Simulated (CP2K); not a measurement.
# BF2 (SMILES F[B]F): U-r2SCAN/cc-pVTZ

Aim: the vertical ionisation energy of BF2 at U-r2SCAN/cc-pVTZ, from 2 runs. 

The results are computed with CP2K 2026.2.

1 further run of the same task is left out (set aside as unsound or not needed).

## (1) The structure to begin with

BF2 has 3 atoms, charge 0, and is taken as a doublet. SMILES: `F[B]F`. Geometry: relaxed at PBE0-D4/def2-TZVP.

Bond lengths: F1–B2 1.306 Å, B2–F3 1.306 Å. Angles: F1–B2–F3 121.1°.

## (2) A single-point energy at U-r2SCAN/cc-pVTZ

job.inp reads:

```
&FORCE_EVAL
  METHOD QUICKSTEP
  &DFT
    BASIS_SET_FILE_NAME ./cc_pvtz.basis
    POTENTIAL_FILE_NAME POTENTIAL
    CHARGE 0
    MULTIPLICITY 2
    LSD T
    &QS
      METHOD GAPW
      EPS_DEFAULT 1.0E-10
    &END QS
    &MGRID
      CUTOFF 280
      REL_CUTOFF 50
      NGRIDS 4
    &END MGRID
    # no periodic images
    &POISSON
      PERIODIC NONE
      POISSON_SOLVER MULTIPOLE
    &END POISSON
    &SCF
      SCF_GUESS ATOMIC
      EPS_SCF 1.0E-06
      MAX_SCF 40
      &OT ON
        MINIMIZER DIIS
        PRECONDITIONER FULL_SINGLE_INVERSE
      &END OT
      &OUTER_SCF
        EPS_SCF 1.0E-06
        MAX_SCF 5
      &END OUTER_SCF
    &END SCF
    &XC
      &XC_FUNCTIONAL
        &MGGA_X_R2SCAN
        &END MGGA_X_R2SCAN
        &MGGA_C_R2SCAN
        &END MGGA_C_R2SCAN
      &END XC_FUNCTIONAL
    &END XC
    &PRINT
      &MOMENTS
        PERIODIC F
        REFERENCE COM
        MAX_MOMENT 1
      &END MOMENTS
      &MO_CUBES
        NLUMO 1
        NHOMO -1
        WRITE_CUBE F
      &END MO_CUBES
      &LOWDIN ON
      &END LOWDIN
      &HIRSHFELD OFF
      &END HIRSHFELD
    &END PRINT
  &END DFT
  # atoms, cell and kinds
  &SUBSYS
    # vacuum box
    &CELL
      ABC [angstrom] 8.3 8.8 7.5
      PERIODIC NONE
    &END CELL
    &COORD
      F      4.808000     3.508400     3.996650
      B      4.573900     4.793200     4.017950
      F      3.492000     5.291600     3.482050
    &END COORD
    &KIND F
      BASIS_SET cc-pVTZ
      POTENTIAL ALL
      LEBEDEV_GRID 194
      RADIAL_GRID 100
    &END KIND
    &KIND B
      BASIS_SET cc-pVTZ
      POTENTIAL ALL
      LEBEDEV_GRID 194
      RADIAL_GRID 100
    &END KIND
  &END SUBSYS
&END FORCE_EVAL
&GLOBAL
  PROJECT_NAME job
  RUN_TYPE ENERGY
  PRINT_LEVEL MEDIUM
&END GLOBAL
```

Launch:

```sh
$ OMP_NUM_THREADS=1 cp2k.psmp -i job.inp > job.out 2>&1
```

Log:

```text
CP2K| version string:                                       CP2K version 2026.2
[...]
 GLOBAL| Method name                                                        CP2K
[...]
 GLOBAL| Run type                                                         ENERGY
[...]
 DFT| Spin unrestricted (spin-polarized) Kohn-Sham calculation               UKS
 DFT| Multiplicity                                                             2
[...]
 DFT| Charge                                                                   0
[...]
 FUNCTIONAL| MGGA_X_R2SCAN:
[...]
 FUNCTIONAL| MGGA_C_R2SCAN:
[...]
 QS| Method:                                                                GAPW
[...]
 QS| Density cutoff [a.u.]:                                                140.0
[...]
 QS| Relative density cutoff [a.u.]:                                        25.0
[...]
                             - Atoms:                                          3
[...]
                             - Spherical basis functions:                     90
[...]
 Number of electrons:                                                         12
[...]
     1 OT DIIS     0.80E-01    1.9     0.34832517      -209.4475574086 -2.09E+02
[...]
     8 OT DIIS     0.80E-01    2.0     0.00000070      -224.5652800270 -4.03E-10
  *** SCF run converged in     8 steps ***
[...]
  Overlap energy of the core charge distribution:               0.00001373790659
  Self energy of the core charge distribution:               -225.37911717840331
  Core Hamiltonian energy:                                    -15.70972989229196
  Hartree energy:                                              33.60630186493209
  Exchange-correlation energy:                                -10.13581974134429
[...]
                     Mulliken Population Analysis
 #  Atom  Element  Kind  Atomic population (alpha,beta) Net charge  Spin moment
       1     F        1         4.588164     4.551127    -0.139291     0.037036
       2     B        2         2.823770     1.897771     0.278459     0.925999
       3     F        1         4.588066     4.551102    -0.139168     0.036964
 # Total charge and spin       12.000000    11.000000     0.000000     1.000000
[...]
  Dipole moment [Debye]
    X=  0.1429718E+00 Y=  0.1362186E+00 Z=  0.9384546E-01  Total=      0.2186399
[...]
 HOMO - LUMO gap [eV] :    8.551441
 ENERGY| Total FORCE_EVAL ( QS ) energy [hartree]           -224.565280027019298
[...]
```

It took 7.2 min on 1 thread of Arm Neoverse V1, shared host; peak memory 0.51 GiB.

## (3) The singlet cation

job.inp reads:

```
&global
   project job
   run_type ENERGY
   print_level MEDIUM
&end global

&force_eval
   method QUICKSTEP
   &dft
      basis_set_file_name ./cc_pvtz.basis
      potential_file_name POTENTIAL
      charge 1
      &qs
         method GAPW
         eps_default 1.0E-10
      &end qs
      &mgrid
         cutoff 280
         rel_cutoff 50
         ngrids 4
      &end mgrid
      &poisson
         periodic NONE
         poisson_solver MULTIPOLE
      &end poisson
      &scf
         scf_guess ATOMIC
         eps_scf 1.0E-07
         max_scf 150
         added_mos 5
         &diagonalization
            algorithm STANDARD
         &end diagonalization
         &mixing
            method DIRECT_P_MIXING
            alpha 0.4
         &end mixing
      &end scf
      &xc
         &xc_functional
            &mgga_x_r2scan
            &end mgga_x_r2scan
            &mgga_c_r2scan
            &end mgga_c_r2scan
         &end xc_functional
      &end xc
      &print
         &moments
            periodic F
            reference COM
            max_moment 1
         &end moments
         &mo ON
            energies T
            occupation_numbers T
            ndigits 6
            &each
               qs_scf 0
            &end each
            add_last NUMERIC
         &end mo
         &lowdin ON
         &end lowdin
         &hirshfeld OFF
         &end hirshfeld
      &end print
   &end dft
   &subsys
      &cell
         abc 8.3 8.8 7.5
         periodic NONE
      &end cell
      &coord
         F      0.513100    -1.044300     0.160000
         B      0.279000     0.240500     0.181300
         F     -0.802900     0.738900    -0.354600
      &end coord
      &topology
         &center_coordinates
         &end center_coordinates
      &end topology
      &kind F
         basis_set cc-pVTZ
         potential ALL
         lebedev_grid 194
         radial_grid 100
      &end kind
      &kind B
         basis_set cc-pVTZ
         potential ALL
         lebedev_grid 194
         radial_grid 100
      &end kind
   &end subsys
&end force_eval
```

Launch:

```sh
$ OMP_NUM_THREADS=1 cp2k.psmp job.inp > job.out
```

Log:

```text
CP2K| version string:                                       CP2K version 2026.2
[...]
 GLOBAL| Method name                                                        CP2K
[...]
 GLOBAL| Run type                                                         ENERGY
[...]
 DFT| Spin restricted Kohn-Sham (RKS) calculation                            RKS
 DFT| Multiplicity                                                             1
[...]
 DFT| Charge                                                                   1
[...]
 FUNCTIONAL| MGGA_X_R2SCAN:
[...]
 FUNCTIONAL| MGGA_C_R2SCAN:
[...]
 QS| Method:                                                                GAPW
[...]
 QS| Density cutoff [a.u.]:                                                140.0
[...]
 QS| Relative density cutoff [a.u.]:                                        25.0
[...]
                             - Atoms:                                          3
[...]
                             - Spherical basis functions:                     90
[...]
 Number of electrons:                                                         22
[...]
     1 P_Mix/Diag. 0.40E+00    0.9     1.37316956      -219.1025189877 -2.19E+02
[...]
    15 DIIS/Diag.  0.43E-07    1.0     0.00000007      -224.1832391029 -2.64E-11
  *** SCF run converged in    15 steps ***
[...]
  Overlap energy of the core charge distribution:               0.00001373790659
  Self energy of the core charge distribution:               -225.37911717840331
  Core Hamiltonian energy:                                    -16.38519595483507
  Hartree energy:                                              34.25997101321364
  Exchange-correlation energy:                                 -9.77185676185940
[...]
                     Mulliken Population Analysis
 #  Atom  Element  Kind  Atomic population                           Net charge
       1     F        1          8.927467                              0.072533
       2     B        2          4.143649                              0.856351
       3     F        1          8.928884                              0.071116
 # Total charge                             22.000000                  1.000000
[...]
  Dipole moment [Debye]
    X=  0.2236953E+01 Y=  0.2074928E+01 Z=  0.1475403E+01  Total=      3.3891148
 ENERGY| Total FORCE_EVAL ( QS ) energy [hartree]           -224.183239102857073
[...]
```

Wall time 16 s (1 thread of Arm Neoverse V1, shared host); peak memory 0.41 GiB.

## (4) Outcome

Level: U-r2SCAN/cc-pVTZ.

| quantity | value |
| --- | --- |
| doublet BF2: total energy | -224.56528 Eh |
| doublet BF2: dipole moment | 0.22 D |
| doublet BF2: HOMO energy (highest over α and β) | -6.13 eV |
| doublet BF2: LUMO energy (lowest over α and β) | -2.37 eV |
| doublet BF2: ⟨S²⟩ | 0.753 |
| singlet cation: total energy | -224.18324 Eh |
| singlet cation: HOMO energy | -19.65 eV |
| singlet cation: LUMO energy | -13.86 eV |
| singlet cation: HOMO–LUMO gap | 5.79 eV |
| vertical ionisation energy (to the singlet cation) | 10.396 eV |

Removing an electron at fixed nuclei costs 10.40 eV (240 kcal/mol). 
